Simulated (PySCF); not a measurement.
# One shape, several levels: doublet [C2H4F2]+

We compute a comparison of 6 runs (U-wB97X/6-311+G**, UB3LYP/6-311+G**, UM06-L/6-311+G**, UPBE/6-311+G**, UPBE0/6-311+G**, USVWN5/6-311+G**) of doublet [C2H4F2]+. Input form: a Python script.

The results are computed with PySCF 2.14.0.

2 further runs of the same task are left out: 2 set aside as unsound or not needed.

### 1 The structure to begin with

The species is [C2H4F2]+ (8 atoms), meant as a doublet with charge +1. As SMILES of the parent species, `CC(F)F`. Geometry: relaxed at PBE0-D4/def2-TZVP. That shape belongs to the parent species and isn't relaxed for this state.

Bond lengths: C1–C2 1.497 Å, C2–F3 1.361 Å, C2–F4 1.361 Å, C1–H5 1.091 Å, C1–H6 1.091 Å, C1–H7 1.090 Å, C2–H8 1.095 Å. Some angles: C1–C2–F3 110.3°, C1–C2–F4 110.3°, F3–C2–F4 107.0°, C1–C2–H8 114.0°, F3–C2–H8 107.5°, F4–C2–H8 107.5°, C2–C1–H5 109.4°, C2–C1–H6 109.9°, C2–C1–H7 109.9°, H5–C1–H6 109.3°.

### 2 A single-point energy at U-wB97X/6-311+G(d,p) (run 1)

calc.py reads:

```python
from pyscf import gto, dft

molecule = gto.M(
    atom=[
    ('C', (0.003300, 0.777600, 0.023300)),
    ('C', (-0.052000, -0.718200, -0.008200)),
    ('F', (0.925500, -1.243400, 0.779100)),
    ('F', (0.168200, -1.172100, -1.271900)),
    ('H', (0.981400, 1.111900, -0.325400)),
    ('H', (-0.157200, 1.132800, 1.041800)),
    ('H', (-0.771000, 1.190600, -0.624000)),
    ('H', (-1.006100, -1.136400, 0.329500)),
],
    max_memory=1860,
    spin=1,
    verbose=4,
    charge=1,
    basis='6-311+g**',
)

calc0 = dft.UKS(molecule)
calc0.xc = 'wb97x'
calc0.conv_tol = 1e-10
calc0.grids.level = 5
calc0.kernel()
if not calc0.converged:
    calc0 = calc0.newton().run(calc0.mo_coeff, calc0.mo_occ)

energy = calc0.e_tot
print(f'total energy: {energy:.8f} hartree')
```

Started as:

```bash
$ OMP_NUM_THREADS=1 python calc.py
```

What it wrote:

```text
PySCF version 2.14.0

[... 129 lines left out ...]
converged SCF energy = -277.871781337652  <S^2> = 0.75337152  2S+1 = 2.0033687
total energy: -277.87178134 hartree
```

Run time: 95 s. Hardware: 1 thread of Arm Neoverse V1, shared host; peak memory 0.61 GiB.

### 3 The energy at UB3LYP/6-311+G(d,p) (run 2)

run.py reads:

```python
from pyscf import gto, dft

mol = gto.Mole()
mol.atom = '''
C      0.006236     1.469451     0.044031
C     -0.098266    -1.357201    -0.015496
F      1.748942    -2.349685     1.472286
F      0.317852    -2.214948    -2.403543
H      1.854577     2.101186    -0.614917
H     -0.297065     2.140682     1.968717
H     -1.456979     2.249908    -1.179189
H     -1.901253    -2.147485     0.622665
'''
mol.unit = 'bohr'
mol.max_memory = 1860
mol.verbose = 3
mol.charge = 1
mol.basis = '6-311+g**'
mol.spin = 1
mol.build()

mf = dft.UKS(mol)
mf.xc = 'b3lyp'
mf.grids.level = 5
mf.conv_tol = 1e-10
mf.kernel()
if not mf.converged:
    mf = mf.newton().run(mf.mo_coeff, mf.mo_occ)

energy = mf.e_tot
print('Final energy', energy)
```

Started as:

```bash
$ OMP_NUM_THREADS=1 python run.py
```

What it wrote:

```text
converged SCF energy = -277.946272290561  <S^2> = 0.75287034  2S+1 = 2.0028683
Final energy -277.9462722905609
```

It took 59 s on 1 thread of Arm Neoverse V1, shared host; peak memory 0.61 GiB.

Runs 3 to 5 aren't shown in full; the table further down has their settings and results.

### 4 A single-point energy at USVWN5/6-311+G(d,p) (run 6)

run.py reads:

```python
from pyscf import gto, dft

molecule = gto.M(
    atom='''
C      0.006236     1.469451     0.044031
C     -0.098266    -1.357201    -0.015496
F      1.748942    -2.349685     1.472286
F      0.317852    -2.214948    -2.403543
H      1.854577     2.101186    -0.614917
H     -0.297065     2.140682     1.968717
H     -1.456979     2.249908    -1.179189
H     -1.901253    -2.147485     0.622665
''',
    basis='6-311+g**',
    max_memory=1860,
    charge=1,
    unit='bohr',
    verbose=3,
    spin=1,
)

mf = dft.UKS(molecule, xc='svwn')
mf.grids.level = 5
mf.conv_tol = 1e-10
mf.kernel()
if not mf.converged:
    mf = mf.newton().run(mf.mo_coeff, mf.mo_occ)

e_tot = mf.e_tot
print('E = %.10f Eh' % e_tot)
```

Started as:

```bash
$ OMP_NUM_THREADS=1 python run.py
```

What it wrote:

```text
converged SCF energy = -275.955631930688  <S^2> = 0.7507877  2S+1 = 2.0007875
E = -275.9556319307 Eh
```

Run time: 35 s. Hardware: 1 thread of Arm Neoverse V1, shared host; peak memory 0.41 GiB.

### 5 All runs side by side

```tsv
run	level	energy (Eh)	HOMO energy (eV)	LUMO energy (eV)	⟨S²⟩	wall time
1	U-wB97X/6-311+G**	-277.871781	-20.81	-12.90	0.753	95 s
2	UB3LYP/6-311+G**	-277.946272	-18.06	-15.30	0.753	59 s
3	UM06-L/6-311+G**	-277.909344	-16.96	-15.83	0.752	2.2 min
4	UPBE/6-311+G**	-277.666046	-16.60	-15.70	0.751	53 s
5	UPBE0/6-311+G**	-277.655486	-18.29	-15.03	0.753	57 s
6	USVWN5/6-311+G**	-275.955632	-16.67	-15.93	0.751	35 s
```

### 6 Results

| quantity | value |
| --- | --- |
| run 6: total energy | -275.95563 Eh |
| run 6: HOMO energy (highest over α and β) | -16.67 eV |
| run 6: LUMO energy (lowest over α and β) | -15.93 eV |
| run 6: ⟨S²⟩ | 0.751 |

In words: Totals of different functionals can't be ranked against each other. All runs together took 7.2 min, the longest 2.2 min.
